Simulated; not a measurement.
# AlH5OSi: reaction (reductive elimination)

Aim: the minimum-energy path and barrier of the reaction (reductive elimination). The ends are relaxed first, then joined by a nudged elastic band. Meant to form: H2–O3; to break: Al1–H2, Al1–O3. The start is a guess near the saddle point, from which both ends are pulled out.

Program: an electronic-structure code. Level of theory: RKS B3LYP/6-31G*. These are calculated values, not measurements.

### 1 The structure to begin with

Bond lengths: Al1–H2 1.760 Å, Al1–O3 1.980 Å, O3–Si4 1.680 Å, Si4–H5 1.460 Å, Si4–H6 1.460 Å, Si4–H7 1.460 Å, Al1–H8 1.560 Å. Angles: H2–Al1–O3 42.8°, H2–Al1–H8 157.3°, O3–Al1–H8 159.9°, Al1–O3–Si4 116.7°, O3–Si4–H5 109.5°, O3–Si4–H6 109.5°, O3–Si4–H7 109.5°, H5–Si4–H6 109.4°, H5–Si4–H7 109.4°, H6–Si4–H7 109.4°.

Coordinates:

```xyz
8

Al    0.0000    0.0000    0.0000
H     1.0658    0.0000    1.4006
O     1.9504    0.0000    0.3409
Si    2.7963   -1.3760   -0.1211
H     1.8688   -2.3514   -0.6867
H     3.7971   -1.0195   -1.1226
H     3.4593   -1.9546    1.0439
H    -1.3510    0.0000   -0.7800
```

### 2 Pulling towards end A

Springs on the bonds that form and break draw the guess towards this end; the thresholds are loose.

The input, input.yaml:

```yaml
crystal:
  periodic: [false, false, false]
  atoms:
    - { symbol: Al, position_ang: [0.0, 0.0, 0.0] }
    - { symbol: H, position_ang: [1.0658, 0.0, 1.4006] }
    - { symbol: O, position_ang: [1.9504, 0.0, 0.3409] }
    - { symbol: Si, position_ang: [2.7963, -1.376, -0.1211] }
    - { symbol: H, position_ang: [1.8688, -2.3514, -0.6867] }
    - { symbol: H, position_ang: [3.7971, -1.0195, -1.1226] }
    - { symbol: H, position_ang: [3.4593, -1.9546, 1.0439] }
    - { symbol: H, position_ang: [-1.351, 0.0, -0.78] }
basis:
  gaussian: { orbitals: "6-31G*" }
hamiltonian:
  xc: b3lyp
relax:
  f_tol: 0.15
  max_steps: 25
  restrain:
    - { distance: [1, 2], at: 2.21, k: 30.0 }
    - { distance: [0, 1], at: 1.56, k: 30.0 }
    - { distance: [0, 2], at: 1.78, k: 30.0 }
```

Launch:

```console
$ dft run input.yaml --threads 1 --pin off --max-ram 2048MiB --backend cpu --events-out ev --progress --plain --runs-dir out
```

The program printed:

```text
Warning: RAYON_NUM_THREADS=1 ignored (pool sized by the plan → 1); use --threads N
The last accepted step is kept in <dir> (removed where the run ends without a failure and the disk answers)
Engine: dft, aarch64-unknown-linux-gnu
Functional definition: B3LYP
  parameter a0 = 0.2
  parameter ax = 0.72
  parameter ac = 0.81
  exchange = (1 - a0 - ax)*slater_x + ax*b88_x + a0*exact_x
  correlation = (1 - ac)*vwn_rpa_c + ac*lyp_c
650 factors; integrals over basis functions are off by at most 5.4e-4 eV
mean field evaluation 1: about -16594.4261 eV, gradient 5.8e1 eV
mean field evaluation 2: about -16504.7467 eV, gradient 1.8e2 eV
mean field evaluation 4: about -16600.8861 eV, gradient 6.9e0 eV
mean field evaluation 8: about -16601.0883 eV, gradient 1.0e-1 eV
mean field evaluation 16: about -16601.0884 eV, gradient 3.0e-5 eV
mean field -16601.08835473 eV, -610.0787444144 hartree, gradient 3.0e-5 eV, S^2 0.000000; 0 other end points of the search recorded, 0 dependent functions left out
the calculation of the forces begins
reference -16601.08862172 eV, -610.0787542262 hartree; 20, 20 occupied and 43, 43 virtual orbitals, 650 factors
relax step   1: F+E_penalty+E_count = -16601.08835473 eV  Δ(F+E_penalty+E_count) = +0.000e0 eV  max|allowed force component| = 2.828e0 eV/Å  E_restraint = 11.52357352 eV  max|allowed force component, restraints' pulls added| = 2.223e1 eV/Å  Δτ_max = 0.0000 Å  (25 SCF iters, accepted)
  distance H 1 - O 2 = 1.3804 Å
  distance Al 0 - H 1 = 1.7600 Å
  distance Al 0 - O 2 = 1.9800 Å
these checks for a lower state are left out or cut short: starts, cluster_reference, orbital_swaps, neighbouring_geometries, increment
650 factors; integrals over basis functions are off by at most 5.8e-4 eV
mean field -16602.22196775 eV, -610.1204039247 hartree, gradient 8.0e-5 eV, S^2 0.000000; 0 other end points of the search recorded, 0 dependent functions left out
the calculation of the forces begins
reference -16602.22223606 eV, -610.1204137847 hartree; 20, 20 occupied and 43, 43 virtual orbitals, 650 factors
relax step   2: F+E_penalty+E_count = -16602.22196775 eV  Δ(F+E_penalty+E_count) = -1.134e0 eV  max|allowed force component| = 2.484e0 eV/Å  E_restraint = 4.14422338 eV  max|allowed force component, restraints' pulls added| = 1.395e1 eV/Å  Δτ_max = 0.1949 Å  (29 SCF iters, accepted)
  distance H 1 - O 2 = 1.7160 Å
  distance Al 0 - H 1 = 1.6649 Å
  distance Al 0 - O 2 = 1.9256 Å
these checks for a lower state are left out or cut short: starts, cluster_reference, orbital_swaps, neighbouring_geometries, increment
650 factors; integrals over basis functions are off by at most 6.1e-4 eV
mean field -16603.26741854 eV, -610.1588235325 hartree, gradient 6.6e-5 eV, S^2 0.000000; 0 other end points of the search recorded, 0 dependent functions left out
the calculation of the forces begins
reference -16603.26768878 eV, -610.1588334638 hartree; 20, 20 occupied and 43, 43 virtual orbitals, 650 factors
relax step   3: F+E_penalty+E_count = -16603.26741854 eV  Δ(F+E_penalty+E_count) = -1.045e0 eV  max|allowed force component| = 2.005e0 eV/Å  E_restraint = 0.59261263 eV  max|allowed force component, restraints' pulls added| = 5.907e0 eV/Å  Δτ_max = 0.1949 Å  (29 SCF iters, accepted)
  distance H 1 - O 2 = 2.0347 Å
  distance Al 0 - H 1 = 1.6182 Å
  distance Al 0 - O 2 = 1.8534 Å
these checks for a lower state are left out or cut short: starts, cluster_reference, orbital_swaps, neighbouring_geometries, increment
650 factors; integrals over basis functions are off by at most 5.9e-4 eV
mean field evaluation 32: about -16604.2936 eV, gradient 2.2e-3 eV
mean field -16604.29361004 eV, -610.1965353745 hartree, gradient 9.6e-6 eV, S^2 0.000000; 0 other end points of the search recorded, 0 dependent functions left out
the calculation of the forces begins
reference -16604.29388164 eV, -610.1965453555 hartree; 20, 20 occupied and 43, 43 virtual orbitals, 650 factors
relax step   4: F+E_penalty+E_count = -16604.29361004 eV  Δ(F+E_penalty+E_count) = -1.026e0 eV  max|allowed force component| = 1.353e0 eV/Å  E_restraint = 0.04446894 eV  max|allowed force component, restraints' pulls added| = 1.009e0 eV/Å  Δτ_max = 0.1974 Å  (26 SCF iters, accepted)
  distance H 1 - O 2 = 2.2611 Å
  distance Al 0 - H 1 = 1.5704 Å
  distance Al 0 - O 2 = 1.7644 Å
these checks for a lower state are left out or cut short: starts, cluster_reference, orbital_swaps, neighbouring_geometries, increment
650 factors; integrals over basis functions are off by at most 5.7e-4 eV
mean field -16604.49019341 eV, -610.2037596802 hartree, gradient 1.6e-5 eV, S^2 0.000000; 0 other end points of the search recorded, 0 dependent functions left out
the calculation of the forces begins
reference -16604.49046706 eV, -610.2037697365 hartree; 20, 20 occupied and 43, 43 virtual orbitals, 650 factors
relax step   5: F+E_penalty+E_count = -16604.49019341 eV  Δ(F+E_penalty+E_count) = -1.966e-1 eV  max|allowed force component| = 1.222e0 eV/Å  E_restraint = 0.09063150 eV  max|allowed force component, restraints' pulls added| = 3.601e-1 eV/Å  Δτ_max = 0.1999 Å  (26 SCF iters, accepted)
  distance H 1 - O 2 = 2.2754 Å
  distance Al 0 - H 1 = 1.5473 Å
  distance Al 0 - O 2 = 1.7399 Å
these checks for a lower state are left out or cut short: starts, cluster_reference, orbital_swaps, neighbouring_geometries, increment
650 factors; integrals over basis functions are off by at most 5.7e-4 eV
mean field -16604.52703533 eV, -610.2051135958 hartree, gradient 1.1e-5 eV, S^2 0.000000; 0 other end points of the search recorded, 0 dependent functions left out
the calculation of the forces begins
reference -16604.52731019 eV, -610.2051236967 hartree; 20, 20 occupied and 43, 43 virtual orbitals, 650 factors
relax step   6: F+E_penalty+E_count = -16604.52703533 eV  Δ(F+E_penalty+E_count) = -3.684e-2 eV  max|allowed force component| = 1.332e0 eV/Å  E_restraint = 0.08517104 eV  max|allowed force component, restraints' pulls added| = 2.568e-1 eV/Å  Δτ_max = 0.1339 Å  (26 SCF iters, accepted)
  distance H 1 - O 2 = 2.2697 Å
  distance Al 0 - H 1 = 1.5457 Å
  distance Al 0 - O 2 = 1.7364 Å
these checks for a lower state are left out or cut short: starts, cluster_reference, orbital_swaps, neighbouring_geometries, increment
650 factors; integrals over basis functions are off by at most 5.8e-4 eV
mean field -16604.61391601 eV, -610.2083064018 hartree, gradient 9.5e-6 eV, S^2 0.000000; 0 other end points of the search recorded, 0 dependent functions left out
the calculation of the forces begins
reference -16604.61419074 eV, -610.2083164980 hartree; 20, 20 occupied and 43, 43 virtual orbitals, 650 factors
relax step   7: F+E_penalty+E_count = -16604.61391601 eV  Δ(F+E_penalty+E_count) = -8.688e-2 eV  max|allowed force component| = 1.402e0 eV/Å  E_restraint = 0.10570996 eV  max|allowed force component, restraints' pulls added| = 3.654e-1 eV/Å  Δτ_max = 0.2000 Å  (26 SCF iters, accepted)
  distance H 1 - O 2 = 2.2807 Å
  distance Al 0 - H 1 = 1.5446 Å
  distance Al 0 - O 2 = 1.7375 Å
these checks for a lower state are left out or cut short: starts, cluster_reference, orbital_swaps, neighbouring_geometries, increment
650 factors; integrals over basis functions are off by at most 5.8e-4 eV
mean field -16604.64413575 eV, -610.2094169570 hartree, gradient 7.7e-6 eV, S^2 0.000000; 0 other end points of the search recorded, 0 dependent functions left out
the calculation of the forces begins
reference -16604.64441228 eV, -610.2094271191 hartree; 20, 20 occupied and 43, 43 virtual orbitals, 650 factors
relax step   8: F+E_penalty+E_count = -16604.64413575 eV  Δ(F+E_penalty+E_count) = -3.022e-2 eV  max|allowed force component| = 1.334e0 eV/Å  E_restraint = 0.09546100 eV  max|allowed force component, restraints' pulls added| = 1.642e-1 eV/Å  Δτ_max = 0.1997 Å  (26 SCF iters, accepted)
  distance H 1 - O 2 = 2.2745 Å
  distance Al 0 - H 1 = 1.5451 Å
  distance Al 0 - O 2 = 1.7355 Å
these checks for a lower state are left out or cut short: starts, cluster_reference, orbital_swaps, neighbouring_geometries, increment
650 factors; integrals over basis functions are off by at most 5.6e-4 eV
mean field evaluation 64: about -16604.4772 eV, gradient 5.5e0 eV
mean field -16604.65537916 eV, -610.2098301444 hartree, gradient 4.7e-6 eV, S^2 0.000000; 0 other end points of the search recorded, 0 dependent functions left out
the calculation of the forces begins
reference -16604.65565464 eV, -610.2098402680 hartree; 20, 20 occupied and 43, 43 virtual orbitals, 650 factors
relax step   9: F+E_penalty+E_count = -16604.65537916 eV  Δ(F+E_penalty+E_count) = -1.124e-2 eV  max|allowed force component| = 1.245e0 eV/Å  E_restraint = 0.08717602 eV  max|allowed force component, restraints' pulls added| = 3.303e-2 eV/Å  Δτ_max = 0.1653 Å  (26 SCF iters, accepted)
  distance H 1 - O 2 = 2.2693 Å
  distance Al 0 - H 1 = 1.5439 Å
  distance Al 0 - O 2 = 1.7349 Å
650 factors; integrals over basis functions are off by at most 5.6e-4 eV
mean field -16604.65537916 eV, -610.2098301444 hartree, gradient 4.7e-6 eV, S^2 0.000000; 1 other end points of the search recorded, 0 dependent functions left out
the calculation of the forces begins
reference -16604.65565464 eV, -610.2098402680 hartree; 20, 20 occupied and 43, 43 virtual orbitals, 650 factors
Total energy: -16604.65565464 eV, -610.2098402680 hartree
Atom 0 at     0.062120     0.160770     0.305856 Å, force     1.244809    -0.486458     0.487315 eV/Å
Atom 1 at     0.270480     0.484600     1.800960 Å, force    -1.121191     0.775858     0.681886 eV/Å
Atom 2 at     1.616545    -0.609030     0.337461 Å, force    -0.135412    -0.281663    -1.139241 eV/Å
Atom 3 at     2.847640    -1.536810    -0.237303 Å, force    -0.017369    -0.018830    -0.006426 eV/Å
Atom 4 at     2.344540    -2.803597    -0.845156 Å, force     0.000845    -0.006303    -0.013390 eV/Å
Atom 5 at     3.642391    -0.823906    -1.277065 Å, force     0.001791     0.025060    -0.021032 eV/Å
Atom 6 at     3.766697    -1.898028     0.873883 Å, force     0.018568    -0.005310     0.018993 eV/Å
Atom 7 at    -0.963713     0.324500    -0.883635 Å, force     0.007961    -0.002354    -0.008106 eV/Å
Dipole moment:    -0.305851     0.105591    -0.167601 e Å
```

Run time: 26 s. Hardware: 1 thread of Arm Neoverse V1, shared host; peak memory 0.13 GiB.

Relaxation path:

```tsv
step	energy from step 1 (eV)	largest force component (eV/Å)
1	0.0000	2.8279
2	-1.1336	2.4844
3	-2.1791	2.0045
4	-3.2053	1.3529
5	-3.4018	1.2221
6	-3.4387	1.3319
7	-3.5256	1.4022
8	-3.5558	1.3337
9	-3.5670	1.2448
```

Step 1 is the start. Energies and forces in the table leave out the springs, which the log lists apart; the run stops on the force with the springs' pull added.

After: Bond lengths: Al1–H2 1.544 Å, Al1–O3 1.735 Å, O3–Si4 1.645 Å, Si4–H5 1.492 Å, Si4–H6 1.490 Å, Si4–H7 1.487 Å, Al1–H8 1.579 Å. Angles: H2–Al1–O3 87.4°, H2–Al1–H8 142.7°, O3–Al1–H8 129.9°, Al1–O3–Si4 156.1°, O3–Si4–H5 111.6°, O3–Si4–H6 111.9°, O3–Si4–H7 109.8°, H5–Si4–H6 107.6°, H5–Si4–H7 107.9°, H6–Si4–H7 107.9°.

### 3 End point A

It starts where the restrained run ended.

The input, input.yaml:

```yaml
crystal:
  periodic: [false, false, false]
  atoms:
    - { symbol: Al, position_ang: [0.06212, 0.16077, 0.305856] }
    - { symbol: H, position_ang: [0.27048, 0.4846, 1.80096] }
    - { symbol: O, position_ang: [1.616545, -0.60903, 0.337461] }
    - { symbol: Si, position_ang: [2.84764, -1.53681, -0.237303] }
    - { symbol: H, position_ang: [2.34454, -2.803597, -0.845156] }
    - { symbol: H, position_ang: [3.642391, -0.823906, -1.277065] }
    - { symbol: H, position_ang: [3.766697, -1.898028, 0.873883] }
    - { symbol: H, position_ang: [-0.963713, 0.3245, -0.883635] }
basis:
  gaussian: { orbitals: "6-31G*" }
hamiltonian:
  xc: b3lyp
relax:
  f_tol: 0.03
  max_steps: 50
```

Launch:

```console
$ dft run input.yaml --threads 1 --pin off --max-ram 2048MiB --backend cpu --events-out ev --progress --plain --runs-dir out
```

The program printed (excerpt; [...] marks lines left out):

```text
Warning: RAYON_NUM_THREADS=1 ignored (pool sized by the plan → 1); use --threads N
[...]
Functional definition: B3LYP
[...]
652 factors; integrals over basis functions are off by at most 5.2e-4 eV
[...]
mean field -16604.65537764 eV, -610.2098300886 hartree, gradient 1.2e-5 eV, S^2 0.000000; 0 other end points of the search recorded, 0 dependent functions left out
[...]
reference -16604.65565242 eV, -610.2098401867 hartree; 20, 20 occupied and 43, 43 virtual orbitals, 652 factors
[...]
Atom 3 at     2.889400    -1.595668    -0.316318 Å, force    -0.000815     0.002421     0.000981 eV/Å
Atom 4 at     2.540364    -2.905347    -0.932301 Å, force     0.000880    -0.001754    -0.000771 eV/Å
Atom 5 at     3.764300    -0.847906    -1.260594 Å, force     0.001138    -0.000447     0.000377 eV/Å
Atom 6 at     3.663813    -1.860258     0.928158 Å, force    -0.000749     0.001479    -0.000221 eV/Å
Atom 7 at    -0.982889     0.342248    -0.671610 Å, force    -0.001516     0.001079    -0.000057 eV/Å
Dipole moment:    -0.055267     0.036043     0.022554 e Å
```

Wall time 33 s (1 thread of Arm Neoverse V1, shared host); peak memory 0.13 GiB.

Relaxation path:

```tsv
step	energy from step 1 (eV)	largest force component (eV/Å)
1	0.0000	1.2447
2	-0.3286	0.9117
3	-0.4965	0.5053
4	-0.5127	0.7036
5	-0.5333	0.0618
6	-0.5342	0.0170
7	-0.5348	0.0731
8	-0.5351	0.0434
9	-0.5353	0.0311
10	-0.5357	0.0032
11	-0.5358	0.0740
12x	-0.5352	0.1195
13	-0.5364	0.0051
```

Step 1 is the start. 1 step was tried and not accepted (12; marked x where the table lists them).

After: Bond lengths: Al1–H2 1.583 Å, Al1–O3 1.702 Å, O3–Si4 1.642 Å, Si4–H5 1.489 Å, Si4–H6 1.489 Å, Si4–H7 1.489 Å, Al1–H8 1.583 Å. Angles: H2–Al1–O3 118.3°, H2–Al1–H8 123.7°, O3–Al1–H8 118.0°, Al1–O3–Si4 177.0°, O3–Si4–H5 110.5°, O3–Si4–H6 110.3°, O3–Si4–H7 111.1°, H5–Si4–H6 108.5°, H5–Si4–H7 108.1°, H6–Si4–H7 108.3°.

(Part 1 of 4 ends here.)
